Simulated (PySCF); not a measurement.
Isomers of C2H3NS, one conformer each. Method: core-valence-separated Tamm–Dancoff BHandHLYP/aug-pcX-1 (pcseg-1 on H, def2-SVPD on S) in PySCF, non-relativistic, gas phase, PBE0-D3(BJ)/def2-SVP geometry. Absolute energies from this functional tend to lie a few eV below measured edges; no shift was applied.

P. `CN=C=S` (methylisothiocyanate)
Q. `CSC#N` (methyl thiocyanate)
R. `N#CCS` (2-sulfanylacetonitrile)

Main lines, eV (oscillator strength):
1. C K: 285.2 (0.158), 287.5 (0.050), 288.1 (0.028), 288.7 (0.024), 289.3 (0.033); N K: 399.1 (0.084), 403.8 (0.012)
2. C K: 284.0 (0.053), 284.5 (0.067), 284.8 (0.051), 286.1 (0.020), 286.6 (0.012); N K: 396.6 (0.064), 397.7 (0.060), 402.1 (0.008)
3. C K: 283.9 (0.058), 284.1 (0.064), 285.9 (0.042), 287.2 (0.007), 287.5 (0.022); N K: 397.2 (0.062), 397.4 (0.063)
Listed: the first five lines at most of each edge with a tenth or more of its strongest line's intensity; roots within 0.03 eV on the same or equivalent atoms are summed. Only the lowest roots were sought, and the top ones are left out.

Which spectrum belongs to which isomer?

1 = P, 2 = Q, 3 = R.
- P: first C line listed at 285.2 eV, hole on the isothiocyanate carbon; first N line listed at 399.1 eV, hole on the isothiocyanate nitrogen.
- Q: first C line listed at 284.0 eV, hole on the cyano carbon (1s→π*); first N line listed at 396.6 eV, hole on the cyano nitrogen (1s→π*).
- R: first C line listed at 283.9 eV, hole on the nitrile carbon (1s→π*); first N line listed at 397.2 eV, hole on the nitrile nitrogen (1s→π*).

What are the ground-state energies of the isomers at BHandHLYP/aug-pcX-1 (pcseg-1 on H, def2-SVPD on S), relative to the lowest?

P 0.0, Q 33.1, R 14.1 kJ/mol (electronic energies on these geometries, no dispersion or zero-point terms).

Time and hardware: 3 timed runs behind this (inputs of 7 atoms) needed 4.6 to 13 s of wall time each, on one thread of Intel Xeon at 2.6 GHz (where recorded). Some hosts were shared, so the times are rough.
